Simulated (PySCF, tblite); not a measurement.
# C3H8S: protonation, part 2 of 2

tblite 0.8.0 and PySCF 2.14.0. Atoms count from 0.

## (10) Harmonic vibrations (C3H9S+): PBE0-D3(BJ)/def2-SVP

What the job is given:

```
{"job": {"xc": "PBE0", "basis": "def2-SVP", "d3": "d3bj", "grid": 2, "kind": "hessian"}, "charge": 1, "multiplicity": 1}
C      0.644068     1.161034    -0.420582
C      0.200587     0.069856     0.535849
C     -1.071713    -0.652590     0.157013
S      1.646126    -1.113440     0.692595
H     -0.136649     1.936576    -0.427059
H      0.744965     0.788961    -1.451737
H      1.583006     1.642599    -0.111581
H      0.154946     0.457123     1.568167
H     -1.008465    -1.097766    -0.847912
H     -1.354875    -1.428188     0.883337
H     -1.886568     0.087803     0.136706
H      1.558334    -1.729634    -0.517038
H      1.058050    -2.137727     1.366653
```

Log:

```text
coarse grid: 10464 points
cycle   1  E = -517.0676591038  dE =  4.286e-01  |g| = 3.339e-01  |ddm| = 3.274e+00
cycle   2  E = -517.0731844671  dE = -5.525e-03  |g| = 3.239e-01  |ddm| = 9.328e-01
cycle   3  E = -517.1020579695  dE = -2.887e-02  |g| = 3.204e-02  |ddm| = 3.977e-01
cycle   4  E = -517.1022867272  dE = -2.288e-04  |g| = 1.425e-02  |ddm| = 4.358e-02
cycle   5  E = -517.1023364641  dE = -4.974e-05  |g| = 4.101e-03  |ddm| = 1.737e-02
cycle   6  E = -517.1023409630  dE = -4.499e-06  |g| = 8.188e-04  |ddm| = 5.219e-03
final grid: 93720 points
cycle   7  E = -517.1552431806  dE = -1.756e-05  |g| = 7.193e-03  |ddm| = 2.400e-02
cycle   8  E = -517.1552367697  dE =  6.411e-06  |g| = 8.669e-03  |ddm| = 1.553e-02
cycle   9  E = -517.1552570528  dE = -2.028e-05  |g| = 6.646e-04  |ddm| = 8.806e-03
cycle  10  E = -517.1552571673  dE = -1.146e-07  |g| = 1.237e-04  |ddm| = 7.583e-04
cycle  11  E = -517.1552571710  dE = -3.691e-09  |g| = 2.118e-05  |ddm| = 1.412e-04
cycle  12  E = -517.1552571712  dE = -1.248e-10  |g| = 4.622e-06  |ddm| = 3.119e-05
cycle  13  E = -517.1552571712  dE = -2.728e-12  |g| = 1.012e-06  |ddm| = 6.659e-06
converged SCF energy = -517.1552571712

mode    cm-1
  1     183.7
  2     243.9
  3     268.6
  4     290.9
  5     327.2
  6     398.9
  7     527.6
  8     776.7
  9     789.2
 10     895.0
 11     939.7
 12     951.6
 13    1086.6
 14    1157.8
 15    1181.0
 16    1189.2
 17    1285.0
 18    1335.8
 19    1395.0
 20    1409.1
 21    1447.2
 22    1454.4
 23    1467.9
 24    1472.5
 25    2645.5
 26    2668.2
 27    3063.9
 28    3067.6
 29    3102.1
 30    3164.8
 31    3170.5
 32    3174.3
 33    3178.4
ZPE 297.330  H(298)-E 315.991  G(298)-E 221.558 kJ/mol  S 316.73 J/(mol K)
```

Run time: 84 s. Hardware: 1 thread of AMD EPYC 9R45, shared host; peak memory 1.5 GiB.

Zero-point energy 297.33 kJ/mol (xTB gave 286.53).

## (11) Single point (C₃H₉S+): wB97X-D3(BJ)/def2-TZVP

Geometry: PBE0-D3(BJ)/def2-SVP.

Settings changed since step 10:

```diff
@@ -1,2 +1,2 @@
-{"job": {"xc": "PBE0", "basis": "def2-SVP", "d3": "d3bj", "grid": 2, "kind": "hessian"}, "charge": 1, "multiplicity": 1}
+{"job": {"kind": "sp", "xc": "wB97X", "basis": "def2-TZVP", "d3": "d3bj", "grid": 2}, "charge": 1, "multiplicity": 1}
 C      0.644068     1.161034    -0.420582
```

Log:

```text
coarse grid: 10464 points
cycle   1  E = -517.7524504659  dE =  6.299e-01  |g| = 3.741e-01  |ddm| = 2.325e+00
cycle   2  E = -517.7895576258  dE = -3.711e-02  |g| = 2.217e-01  |ddm| = 5.618e-01
cycle   3  E = -517.8002131967  dE = -1.066e-02  |g| = 4.072e-02  |ddm| = 1.753e-01
cycle   4  E = -517.8006827397  dE = -4.695e-04  |g| = 1.704e-02  |ddm| = 6.028e-02
cycle   5  E = -517.8007541907  dE = -7.145e-05  |g| = 3.277e-03  |ddm| = 1.672e-02
cycle   6  E = -517.8007586652  dE = -4.474e-06  |g| = 1.223e-03  |ddm| = 5.658e-03
final grid: 93720 points
cycle   7  E = -517.7941390006  dE = -3.829e-05  |g| = 3.634e-03  |ddm| = 2.636e-02
cycle   8  E = -517.7941405890  dE = -1.588e-06  |g| = 2.762e-03  |ddm| = 4.358e-03
cycle   9  E = -517.7941422265  dE = -1.638e-06  |g| = 2.314e-04  |ddm| = 1.911e-03
cycle  10  E = -517.7941422467  dE = -2.018e-08  |g| = 1.416e-04  |ddm| = 4.578e-04
cycle  11  E = -517.7941422521  dE = -5.420e-09  |g| = 2.228e-05  |ddm| = 1.387e-04
converged SCF energy = -517.7941422521
```

Run time: 4.6 s. Hardware: 1 thread of AMD EPYC 9R45, shared host; peak memory 0.65 GiB.

## (12) Single point (C₃H₈S): wB97X-D3(BJ)/def2-TZVP in acetonitrile

Geometry: PBE0-D3(BJ)/def2-SVP.

What the job is given:

```
{"job": {"kind": "sp", "xc": "wB97X", "basis": "def2-TZVP", "d3": "d3bj", "grid": 2, "solvent": "acetonitrile"}, "charge": 0, "multiplicity": 1}
C      0.619160     1.120687    -0.387039
C      0.136692     0.001393     0.521473
C     -1.200971    -0.574512     0.085694
S      1.405950    -1.304298     0.726394
H     -0.121706     1.936339    -0.425851
H      0.764103     0.752385    -1.415792
H      1.575946     1.533751    -0.038238
H      0.040582     0.391121     1.549394
H     -1.127665    -1.008390    -0.924980
H     -1.536819    -1.366308     0.769806
H     -1.971826     0.213175     0.055228
H      1.416701    -1.697059    -0.567350
```

Log:

```text
final grid: 88352 points
cycle   1  E = -517.4794311621  dE = -6.225e-04  |g| = 1.283e-02  |ddm| = 1.046e-01
cycle   2  E = -517.4795053628  dE = -7.420e-05  |g| = 7.247e-03  |ddm| = 3.835e-02
cycle   3  E = -517.4795209183  dE = -1.556e-05  |g| = 2.626e-03  |ddm| = 1.131e-02
cycle   4  E = -517.4795251992  dE = -4.281e-06  |g| = 7.521e-04  |ddm| = 1.035e-02
cycle   5  E = -517.4795254768  dE = -2.777e-07  |g| = 1.960e-04  |ddm| = 2.486e-03
cycle   6  E = -517.4795254918  dE = -1.494e-08  |g| = 3.711e-05  |ddm| = 5.336e-04
cycle   7  E = -517.4795254928  dE = -1.030e-09  |g| = 1.023e-05  |ddm| = 1.698e-04
converged SCF energy = -517.4795254928
```

Run time: 4.3 s. Hardware: 1 thread of AMD EPYC 9R45, shared host; peak memory 0.73 GiB.

## (13) Single point (C₃H₉S+): wB97X-D3(BJ)/def2-TZVP in acetonitrile

Geometry: PBE0-D3(BJ)/def2-SVP.

What the job is given:

```
{"job": {"kind": "sp", "xc": "wB97X", "basis": "def2-TZVP", "d3": "d3bj", "grid": 2, "solvent": "acetonitrile"}, "charge": 1, "multiplicity": 1}
C      0.644068     1.161034    -0.420582
C      0.200587     0.069856     0.535849
C     -1.071713    -0.652590     0.157013
S      1.646126    -1.113440     0.692595
H     -0.136649     1.936576    -0.427059
H      0.744965     0.788961    -1.451737
H      1.583006     1.642599    -0.111581
H      0.154946     0.457123     1.568167
H     -1.008465    -1.097766    -0.847912
H     -1.354875    -1.428188     0.883337
H     -1.886568     0.087803     0.136706
H      1.558334    -1.729634    -0.517038
H      1.058050    -2.137727     1.366653
```

Log:

```text
final grid: 93720 points
cycle   1  E = -517.8918472260  dE = -1.685e-03  |g| = 1.863e-02  |ddm| = 2.031e-01
cycle   2  E = -517.8920019879  dE = -1.548e-04  |g| = 9.616e-03  |ddm| = 5.622e-02
cycle   3  E = -517.8920302008  dE = -2.821e-05  |g| = 3.501e-03  |ddm| = 1.358e-02
cycle   4  E = -517.8920371341  dE = -6.933e-06  |g| = 1.124e-03  |ddm| = 1.020e-02
cycle   5  E = -517.8920376660  dE = -5.319e-07  |g| = 2.114e-04  |ddm| = 2.413e-03
cycle   6  E = -517.8920376880  dE = -2.201e-08  |g| = 7.844e-05  |ddm| = 5.723e-04
cycle   7  E = -517.8920376912  dE = -3.181e-09  |g| = 1.738e-05  |ddm| = 2.720e-04
converged SCF energy = -517.8920376912
```

It took 4.8 s on 1 thread of AMD EPYC 9R45, shared host; peak memory 0.75 GiB.

## (14) Single point (C₃H₈S): wB97X-D3(BJ)/def2-TZVP in dimethylsulfoxide

Geometry: PBE0-D3(BJ)/def2-SVP.

What the job is given:

```
{"job": {"kind": "sp", "xc": "wB97X", "basis": "def2-TZVP", "d3": "d3bj", "grid": 2, "solvent": "dimethylsulfoxide"}, "charge": 0, "multiplicity": 1}
C      0.619160     1.120687    -0.387039
C      0.136692     0.001393     0.521473
C     -1.200971    -0.574512     0.085694
S      1.405950    -1.304298     0.726394
H     -0.121706     1.936339    -0.425851
H      0.764103     0.752385    -1.415792
H      1.575946     1.533751    -0.038238
H      0.040582     0.391121     1.549394
H     -1.127665    -1.008390    -0.924980
H     -1.536819    -1.366308     0.769806
H     -1.971826     0.213175     0.055228
H      1.416701    -1.697059    -0.567350
```

Log:

```text
final grid: 88352 points
cycle   1  E = -517.4794915249  dE = -6.365e-04  |g| = 1.297e-02  |ddm| = 1.057e-01
cycle   2  E = -517.4795678596  dE = -7.633e-05  |g| = 7.310e-03  |ddm| = 3.891e-02
cycle   3  E = -517.4795837958  dE = -1.594e-05  |g| = 2.670e-03  |ddm| = 1.149e-02
cycle   4  E = -517.4795882337  dE = -4.438e-06  |g| = 7.601e-04  |ddm| = 1.056e-02
cycle   5  E = -517.4795885178  dE = -2.841e-07  |g| = 1.984e-04  |ddm| = 2.518e-03
cycle   6  E = -517.4795885331  dE = -1.531e-08  |g| = 3.760e-05  |ddm| = 5.406e-04
cycle   7  E = -517.4795885342  dE = -1.060e-09  |g| = 1.029e-05  |ddm| = 1.726e-04
converged SCF energy = -517.4795885342
```

Wall time 4.4 s (1 thread of AMD EPYC 9R45, shared host); peak memory 0.73 GiB.

## (15) Single point (C₃H₉S+): wB97X-D3(BJ)/def2-TZVP in dimethylsulfoxide

Geometry: PBE0-D3(BJ)/def2-SVP.

What the job is given:

```
{"job": {"kind": "sp", "xc": "wB97X", "basis": "def2-TZVP", "d3": "d3bj", "grid": 2, "solvent": "dimethylsulfoxide"}, "charge": 1, "multiplicity": 1}
C      0.644068     1.161034    -0.420582
C      0.200587     0.069856     0.535849
C     -1.071713    -0.652590     0.157013
S      1.646126    -1.113440     0.692595
H     -0.136649     1.936576    -0.427059
H      0.744965     0.788961    -1.451737
H      1.583006     1.642599    -0.111581
H      0.154946     0.457123     1.568167
H     -1.008465    -1.097766    -0.847912
H     -1.354875    -1.428188     0.883337
H     -1.886568     0.087803     0.136706
H      1.558334    -1.729634    -0.517038
H      1.058050    -2.137727     1.366653
```

Log:

```text
final grid: 93720 points
cycle   1  E = -517.8925513671  dE = -1.721e-03  |g| = 1.882e-02  |ddm| = 2.050e-01
cycle   2  E = -517.8927104107  dE = -1.590e-04  |g| = 9.711e-03  |ddm| = 5.705e-02
cycle   3  E = -517.8927393368  dE = -2.893e-05  |g| = 3.555e-03  |ddm| = 1.380e-02
cycle   4  E = -517.8927465170  dE = -7.180e-06  |g| = 1.137e-03  |ddm| = 1.041e-02
cycle   5  E = -517.8927470622  dE = -5.452e-07  |g| = 2.143e-04  |ddm| = 2.449e-03
cycle   6  E = -517.8927470848  dE = -2.266e-08  |g| = 7.953e-05  |ddm| = 5.832e-04
cycle   7  E = -517.8927470881  dE = -3.270e-09  |g| = 1.759e-05  |ddm| = 2.767e-04
converged SCF energy = -517.8927470881
```

Wall time 5 s (1 thread of AMD EPYC 9R45, shared host); peak memory 0.75 GiB.

## (16) Protonation: wB97X-D3(BJ)/def2-TZVP

This step combines the energies above: geometries from PBE0-D3(BJ)/def2-SVP, zero-point and thermal terms from PBE0-D3(BJ)/def2-SVP.

What the job is given:

```
{"job": {"kind": "pa", "geom": {"xc": "PBE0", "basis": "def2-SVP", "d3": "d3bj", "grid": 1}, "hess": 1, "level": {"xc": "wB97X", "basis": "def2-TZVP", "d3": "d3bj", "solvents": ["acetonitrile", "dimethylsulfoxide"]}}, "charge": 0, "multiplicity": 1}
C      0.619160     1.120687    -0.387039
C      0.136692     0.001393     0.521473
C     -1.200971    -0.574512     0.085694
S      1.405950    -1.304298     0.726394
H     -0.121706     1.936339    -0.425851
H      0.764103     0.752385    -1.415792
H      1.575946     1.533751    -0.038238
H      0.040582     0.391121     1.549394
H     -1.127665    -1.008390    -0.924980
H     -1.536819    -1.366308     0.769806
H     -1.971826     0.213175     0.055228
H      1.416701    -1.697059    -0.567350
```

Output (the driver's rows laid out field by field):

```text
protonation site by site, wB97X-D3(BJ)/def2-TZVP // PBE0-D3(BJ)/def2-SVP

row 1
  formula                 C3H9S
  charge                  1
  multiplicity            1
  smiles                  CC(C)[SH2+]
  kept                    yes
  pieces                  1
  point_group             C1
  atom                    3
  element                 S
  electronic              839.39
  enthalpy                818.36
  free_energy             787.61
  solution                acetonitrile 1031.27, dimethylsulfoxide 1032.97
  share_gas               1.0
  share_solution          acetonitrile 1.0, dimethylsulfoxide 1.0
```

Run time: 3.3 min. Hardware: 1 thread of AMD EPYC 9R45, shared host; peak memory 0.75 GiB.

Energy given off on adding a proton (kJ/mol, gas phase, 298 K for the thermal columns):

```
site      product  electronic  enthalpy  free energy
  S3  CC(C)[SH2+]       839.4     818.4        787.6
```

Free energies in a continuum (kJ/mol, same sign; the bare proton is left unsolvated, so these are no solution acidities or basicities): acetonitrile: S3 1031.3; dimethylsulfoxide: S3 1033.0.

## (17) Outcome

What follows sums up all 2 parts.

```
                                          quantity                  value
         strongest single infrared mode (GFN2-xTB)  2432 cm⁻¹, 134 km/mol
                      zero-point energy (GFN2-xTB)          63.3 kcal/mol
                                       point group                     Cs
              rotational constants (main isotopes)   7.89, 4.41, 3.16 GHz
             surface potential, least and greatest     -1.04 V and 1.05 V
proton affinity (−ΔH), S3 (wB97X-D3(BJ)/def2-TZVP)           818.4 kJ/mol
```

What this shows: All 30 modes are real, so the xTB geometry is a minimum. The strongest single mode, at 2432 cm⁻¹, moves mainly H11. Unscaled tight-binding wavenumbers are off by several per cent, some by more. Its intensities can rank the bands wrongly. Over 3 steps the energy fell by 0.037 eV; of the close pairs, S3–H11 changed most, 1.332 to 1.352 Å (PBE0/def2-SVP). The proton affinity (−ΔH) at S3 is 818.4 kJ/mol at wB97X-D3(BJ)/def2-TZVP; zero-point and thermal terms move it by -21.0 kJ/mol from the electronic value.
